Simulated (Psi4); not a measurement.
# Si2H3F (SMILES F[Si][SiH3]): U-wB97X-D/aug-cc-pVTZ (density fitting, sweep point 9)

Aim: the energy change on altering one bond length of Si2H3F at U-wB97X-D/aug-cc-pVTZ (density fitting, sweep point 9), from 2 runs. 

Program for the calculation: Psi4 1.11.

## (1) Starting point

The species is Si2H3F (6 atoms), meant as a triplet with charge 0. As SMILES, `F[Si][SiH3]`. Geometry: relaxed at GFN2-xTB.

Bond lengths: F1–Si2 1.664 Å, Si2–Si3 2.271 Å, Si3–H4 1.471 Å, Si3–H5 1.463 Å, Si3–H6 1.471 Å. Angles: F1–Si2–Si3 109.4°, Si2–Si3–H4 116.3°, Si2–Si3–H5 100.6°, Si2–Si3–H6 116.1°, H4–Si3–H5 109.3°, H4–Si3–H6 104.9°, H5–Si3–H6 109.4°.

## (2) The energy at U-wB97X-D/aug-cc-pVTZ (density fitting, sweep point 9)

Contents of calc.dat:

```
memory 1600 MB

molecule {
  0 3
  F      0.57750030    -4.28005960     2.37274012
  Si     2.23507357    -2.19280040     0.70373401
  Si    -0.33419807     1.02065998    -0.51547949
  H     -2.45076691     0.34007511    -2.18471237
  H      1.45756466     2.60171824    -1.90688484
  H     -1.48517356     2.51042557     1.53060257
  units bohr
  symmetry c1
}

set {
  reference            uks
  puream               true
  scf_type             df
  dft_radial_points    99
  dft_spherical_points 590
  maxiter              150
}

e_tot, wfn = energy('wb97x-d/aug-cc-pVTZ', return_wfn=True)
print_variables()
```

Launch:

```sh
$ psi4 -i calc.dat -o calc.out -n 1
```

calc.out:

```text
[...]
  Running in c1 symmetry.
[...]
  Nuclear repulsion =  132.965292049810330
[...]
  Multiplicity = 3
[...]
  Nalpha       = 21
  Nbeta        = 19
[...]
    Number of basis functions: 215
[...]
   @DF-UKS iter   1:  -680.51983338770469   -6.28032e-01   2.22493e-03 ADIIS/DIIS
[...]
   @DF-UKS iter   8:  -680.60780549298329   -6.86680e-07   8.21015e-07 DIIS
[...]
   @S^2 Observed:                2.004337337E+00
[...]
    Orbital Energies [Eh]
    ---------------------
    Alpha Occupied:
       1A    -66.339195     2A    -66.300054     3A    -24.805688
       4A     -5.444845     5A     -5.413939     6A     -3.790865
       7A     -3.790526     8A     -3.788208     9A     -3.760167
      10A     -3.757116    11A     -3.756903    12A     -1.284196
      13A     -0.687369    14A     -0.616872    15A     -0.533527
      16A     -0.531926    17A     -0.497040    18A     -0.452006
      19A     -0.448600    20A     -0.342373    21A     -0.267215
    Alpha Virtual:
      22A      0.026833    23A      0.031663    24A      0.037842
      25A      0.056314    26A      0.057680    27A      0.063095
[...]
  @DF-UKS Final Energy:  -680.60780549298329
   => Energetics <=
    Nuclear Repulsion Energy =            132.9652920498103299
    One-Electron Energy =               -1208.3352407146153382
    Two-Electron Energy =                 433.2231417285136672
    DFT Exchange-Correlation Energy =     -38.4594577607223940
    Empirical Dispersion Energy =          -0.0015407959695256
    VV10 Nonlocal Energy =                  0.0000000000000000
    Total Energy =                       -680.6078054929832888
[...]
 Multipole Moments:
 ------------------------------------------------------------------------------------
     Multipole            Electronic (a.u.)      Nuclear  (a.u.)        Total (a.u.)
 ------------------------------------------------------------------------------------
 L = 1.  Multiply by 2.5417464519 to convert [e a0] to [Debye]
 Dipole X            :          2.4528909           -2.2961328            0.1567582
 Dipole Y            :         -5.7865388            6.2376681            0.4511293
 Dipole Z            :          2.7648150           -3.0727639           -0.3079489
 Magnitude           :                                                    0.5682634
[...]
```

Wall time 48 s (1 thread of AMD EPYC 9B14 (Zen 4), shared host); peak memory 1.3 GiB.

## (3) The distorted shape

Contents of fh3si2.dat:

```
memory 1.6 GB

molecule {
  0 3
  F      1.63576772    -3.93977283     3.20734333
  Si     3.29334099    -1.85251364     1.53833722
  Si     0.72406935     1.36094674     0.31912372
  H     -2.45076691     0.34007511    -2.18471237
  H      2.51583207     2.94200500    -1.07228163
  H     -0.42690614     2.85071233     2.36520578
  units au
  symmetry c1
}

set basis aug-cc-pVTZ
set reference uks
set puream true
set scf_type df
set dft_radial_points 99
set dft_spherical_points 590
set maxiter 150

energy('wb97x-d')
```

Launch:

```sh
$ psi4 -n 1 fh3si2.dat fh3si2.out
```

fh3si2.out:

```text
[...]
  Running in c1 symmetry.
[...]
  Nuclear repulsion =  130.697967912486575
[...]
  Multiplicity = 3
[...]
  Nalpha       = 21
  Nbeta        = 19
[...]
    Number of basis functions: 215
[...]
   @DF-UKS iter   1:  -680.44759369512064   -7.18756e-01   2.21404e-03 DIIS/ADIIS
[...]
   @DF-UKS iter  11:  -680.54100361428334   -4.51317e-07   4.44108e-07 DIIS
[...]
   @S^2 Observed:                2.030682794E+00
[...]
    Orbital Energies [Eh]
    ---------------------
    Alpha Occupied:
       1A    -66.352508     2A    -66.333193     3A    -24.813381
       4A     -5.457151     5A     -5.441005     6A     -3.803088
       7A     -3.802881     8A     -3.800381     9A     -3.787403
      10A     -3.784700    11A     -3.783627    12A     -1.291406
      13A     -0.685587    14A     -0.616472    15A     -0.539884
      16A     -0.538415    17A     -0.498368    18A     -0.457618
      19A     -0.396049    20A     -0.348098    21A     -0.275084
    Alpha Virtual:
      22A     -0.008551    23A      0.027057    24A      0.035886
      25A      0.040201    26A      0.055577    27A      0.062339
[...]
  @DF-UKS Final Energy:  -680.54100361428334
   => Energetics <=
    Nuclear Repulsion Energy =            130.6979679124865754
    One-Electron Energy =               -1203.3522954800478146
    Two-Electron Energy =                 430.4819114651025416
    DFT Exchange-Correlation Energy =     -38.3673018911147565
    Empirical Dispersion Energy =          -0.0012856207099249
    VV10 Nonlocal Energy =                  0.0000000000000000
    Total Energy =                       -680.5410036142834542
[...]
 Multipole Moments:
 ------------------------------------------------------------------------------------
     Multipole            Electronic (a.u.)      Nuclear  (a.u.)        Total (a.u.)
 ------------------------------------------------------------------------------------
 L = 1.  Multiply by 2.5417464519 to convert [e a0] to [Debye]
 Dipole X            :          3.3646960           -2.8072821            0.5574139
 Dipole Y            :         -5.6326394            6.0733076            0.4406682
 Dipole Z            :          3.4733013           -3.4758821           -0.0025808
 Magnitude           :                                                    0.7105670
[...]
```

Run time: 61 s. Hardware: 1 thread of AMD EPYC 9B14 (Zen 4), shared host; peak memory 1.3 GiB.

## (4) Summary of results

Level: U-wB97X-D/aug-cc-pVTZ (density fitting, sweep point 9).

| quantity | value |
| --- | --- |
| first shape: total energy | -680.60781 Eh |
| first shape: dipole moment | 1.44 D |
| first shape: HOMO energy (highest over α and β) | -7.27 eV |
| first shape: LUMO energy (lowest over α and β) | -2.49 eV |
| first shape: dispersion energy | -4.05 kJ/mol |
| first shape: ⟨S²⟩ | 2.004 |
| distorted shape: total energy | -680.54100 Eh |
| distorted shape: dipole moment | 1.81 D |
| distorted shape: HOMO energy (highest over α and β) | -7.49 eV |
| distorted shape: LUMO energy (lowest over α and β) | -2.85 eV |
| distorted shape: dispersion energy | -3.38 kJ/mol |
| distorted shape: ⟨S²⟩ | 2.031 |
| energy change with the Si3–H4 bond stretched from 1.471 to 2.207 Å | 1.818 eV |

With the Si3–H4 bond stretched from 1.471 to 2.207 Å the energy rises by 1.82 eV (175 kJ/mol). The first shape isn't relaxed at this level, so the change isn't measured from a minimum.
